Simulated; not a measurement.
**Telling isomers of CH2F2OS apart by their spectra**

These gas-phase data were calculated for one isomer of CH2F2OS at B3LYP/6-31G* (harmonic, unscaled wavenumbers; equilibrium rotational constants with average atomic masses):

* rotational constants: 6.09, 2.958, 2.767 GHz
* all wavenumbers above 1500 cm⁻¹: 3694, 3079

Candidates:

(1) `OC(F)(F)S`, a singlet
(2) `FC(F)OS`, a singlet
(3) `OSC(F)F`, a singlet

Which candidate do the data belong to?

Candidate (3). The band at 3694 cm⁻¹ lies where the O–H stretch is expected; (2) has no mode between 3300 and 4000 cm⁻¹. No mode falls between 2500 and 2800 cm⁻¹, where the S–H stretch of (1) would stand.

The same quantities for all candidates:

|  | rotational constants (GHz) | wavenumbers above 1500 cm⁻¹ | E above the lowest, B3LYP/6-31G* (kcal/mol) |
| --- | --- | --- | --- |
| (1) | 5.519, 3.221, 3.153 | 3676, 2702 | 0.0 |
| (2) | 9.428, 2.439, 2.035 | 3120, 2633 | 16.8 |
| (3) | 6.09, 2.958, 2.767 | 3694, 3079 | 24.6 |

Harmonic stretches to hydrogen usually lie a few per cent above observed fundamentals. Each candidate is one conformer. Programs: an electronic-structure code.

Cost: 6 timed runs behind this (inputs of 7 atoms) needed 29 s to 1.8 min of wall time each (median 70 s), on one thread of AMD EPYC (Zen 3). Launch command: `dft run input.yaml --threads 1 --pin off --max-ram 2610MiB --events-out events.jsonl --progress --plain --runs-dir runs`. The hosts were shared, and the program was a development build.
